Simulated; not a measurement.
Cost and result for the atomization energy of C2H5F2NO (`COC(N)(F)F`) (11 atoms, 10 bonds).

Z-matrix (Å, degrees):
```
C
O 1 1.423
H 1 1.092 2 110.9
H 1 1.092 2 110.9 3 -122.3
H 1 1.088 2 105.9 3 118.8
C 2 1.362 1 116.0 3 61.2
F 6 1.358 2 109.8 1 -58.2
N 6 1.404 2 113.1 1 180.0
F 6 1.358 2 109.8 1 58.2
H 8 1.011 6 109.9 2 -60.0
H 8 1.011 6 109.9 2 60.4
```

Charge 0, multiplicity 1. The geometry is a stationary point of PBE0-D4/def2-TZVP. It is one conformer, not always the lowest. Program: an electronic-structure code. All runs use 4 threads of an Intel Xeon Platinum 8259CL on a shared host. Times are those of one run each, without the atoms' runs, and a repeat can differ threefold. Electronic energies, without spin–orbit coupling; frozen cores. CCSD(T)/CBS adds CCSD(T) − MP2 in def2-TZVPP to the MP2 limit, and its time is that of the two runs behind it. T1 = 0.011. B3LYP takes the VWN-RPA correlation (the form of Gaussian; ORCA's B3LYP/G).

CCSD(T)/CBS is a level of theory with its own doubt, some kJ/mol a heavy atom from the limit and from the frozen cores, so smaller differences don't rank the functionals.

```
                             level  functions  wall time  atomization (kJ/mol)  difference from CCSD(T)/CBS  per bond
   PBE-D4/def2-TZVPP (with forces)        256      2.7 s                4389.6                        150.9      15.1
                PBE0-D4/def2-TZVPP        256      2.9 s                4255.5                         16.8       1.7
 B3LYP-D4/def2-TZVPP (with forces)        256      4.3 s                4232.4                         -6.3      -0.6
r2SCAN-D4/def2-TZVPP (with forces)        256      4.7 s                4250.6                         11.9       1.2
                 B2PLYP/def2-TZVPP        256        6 s                4192.8                        -45.9      -4.6
                ωB97X-V/def2-TZVPP        256        7 s                4260.4                         21.7       2.2
  ωB97M-V/def2-TZVPP (with forces)        256      9.5 s                4263.3                         24.6       2.5
                    MP2/def2-QZVPP        492       28 s                4302.8                         64.1       6.4
                CCSD(T)/def2-TZVPP        256    2.9 min                4115.4                       -123.3     -12.3
                 CCSD(T)/CBS(def2)          –    3.4 min                4238.7                          0.0       0.0
```

The D4 term adds +27.7 kJ/mol with B3LYP and +14.5 kJ/mol with PBE0; it sums over pairs of atoms, weighted by their polarisabilities, and B3LYP, whose exchange is more repulsive, gets the larger term. From PBE to PBE0 (25 % exact exchange), in def2-TZVPP and without D4, the atomization energy moves by −131.1 kJ/mol: exact exchange takes away binding that semilocal exchange gives to molecules. In def2-TZVPP, CCSD(T) changes the Hartree–Fock value by +1231.1 kJ/mol (the triples alone add +77.9 kJ/mol) and MP2 changes it by +1345.8 kJ/mol; breaking electron pairs costs correlation energy, which Hartree–Fock lacks.
